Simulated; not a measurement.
Results of PBEsol (plane waves, PAW) for rock-salt TiN.

Settings: plane-wave cutoff 560 eV, 16×16×16 k mesh, Fermi–Dirac smearing 0.1 eV, perturbation theory, no spin polarisation, scalar-relativistic PAW data made under PBE.

The cell has the measured lattice parameters. Conventional cell: a = 4.2350 Å, b = 4.2350 Å, c = 4.2350 Å, α = 90.00°, β = 90.00°, γ = 90.00°.

```
TiN
1.0
    0.00000     2.11750     2.11750
    2.11750     0.00000     2.11750
    2.11750     2.11750     0.00000
Ti N
1 1
Direct
  0.00000   0.00000   0.00000
  0.50000   0.50000   0.50000
```

Harmonic phonon frequencies (cm⁻¹; i marks an imaginary mode):

```csv
q point,frequencies
Γ,0 0 0 510 510 510
X,259 259 299 521 521 543
U,233 275 291 525 540 548
L,___
W,___
```

### Question
Fill in the missing entries.

### Answer

- L, frequencies: 186 186 266 529 529 589
- W, frequencies: 195 284 284 522 522 534

No imaginary mode appears at these points.

Note: the cell isn't this level's own, so it is under some stress, which shifts stiffness and frequencies.
